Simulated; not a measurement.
Input:

Input:
```yaml
crystal:
  periodic: [false, false, false]
  atoms:
    - {symbol: C, position_ang: [0.00294306, 1.39046446, 0.00403829]}
    - {symbol: C, position_ang: [1.20564233, 0.69266801, 0.00734657]}
    - {symbol: C, position_ang: [1.20269927, -0.69779645, 0.00330827]}
    - {symbol: C, position_ang: [-0.00294306, -1.39046446, -0.00403829]}
    - {symbol: C, position_ang: [-1.20564233, -0.69266801, -0.00734657]}
    - {symbol: C, position_ang: [-1.20269927, 0.69779645, -0.00330827]}
    - {symbol: H, position_ang: [0.00523441, 2.47302785, 0.00718236]}
    - {symbol: H, position_ang: [2.14431017, 1.23195330, 0.01306633]}
    - {symbol: H, position_ang: [2.13907575, -1.24107455, 0.00588397]}
    - {symbol: H, position_ang: [-0.00523441, -2.47302785, -0.00718236]}
    - {symbol: H, position_ang: [-2.14431017, -1.23195330, -0.01306633]}
    - {symbol: H, position_ang: [-2.13907575, 1.24107455, -0.00588397]}
basis:
  gaussian:
    orbitals: aug-cc-pVDZ
magnetization: {spin_polarized: true, initial_magnetization: 2}
correlation: {method: ccsd_t, electrons: outside_noble_gas}
```

Question: Predict the final energy.

Answer: -231.44718 Eh (CCSD(T)/aug-cc-pVDZ). The basis has 192 functions.

This state (charge 0, triplet) is run at the relaxed geometry of the species with charge 0 and multiplicity 1, and is a spin state other than that species' own.

The determinant is spin-contaminated: <S^2> is 2.33 against 2.00 for a pure state.
